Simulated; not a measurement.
CH3F, charge -1, doublet, at the geometry of the source list (a state made from the parent by changing its charge; the spin is typed, not shown lowest) (a gas-phase anion, which may not be bound at this level); HF/6-311G** run with an electronic-structure code.

Input for the program:
Input:
```yaml
crystal:
  periodic: [false, false, false]
  atoms:
    - {symbol: C, position_ang: [-0.06860000, 0.01030000, 0.00720000]}
    - {symbol: F, position_ang: [1.27240000, -0.19110000, -0.13290000]}
    - {symbol: H, position_ang: [-0.32610000, -0.14440000, 1.05580000]}
    - {symbol: H, position_ang: [-0.29090000, 1.03300000, -0.30030000]}
    - {symbol: H, position_ang: [-0.58680000, -0.70780000, -0.62980000]}
basis:
  gaussian:
    orbitals: 6-311G__.json
hamiltonian:
  xc: hf
total_charge: -1
magnetization: {spin_polarized: true, initial_magnetization: 1}
```
The basis file holds 6-311G** in the JSON format of the Basis Set Exchange.

Question: Predict the main parts of the log of this run.

Answer: 
```
Functional definition: HF
526 factors; their error is unknown
mean field evaluation 1: about -3777.8468 eV, gradient 2.5e1 eV
mean field evaluation 2: about -3779.7782 eV, gradient 1.4e1 eV
mean field evaluation 4: about -3780.3073 eV, gradient 7.5e-1 eV
mean field evaluation 8: about -3780.3137 eV, gradient 4.2e-2 eV
mean field evaluation 16: about -3777.0743 eV, gradient 1.4e1 eV
mean field evaluation 32: about -3780.0387 eV, gradient 1.4e0 eV
mean field -3780.32958654 eV, -138.9245499060 hartree, gradient 2.1e-5 eV, S^2 0.754220; 0 other end points of the search recorded, 0 dependent functions left out
reference -3780.32958654 eV, -138.9245499060 hartree; 10, 9 occupied and 44, 45 virtual orbitals, 526 factors
Total energy: -3780.32958654 eV, -138.9245499060 hartree
```
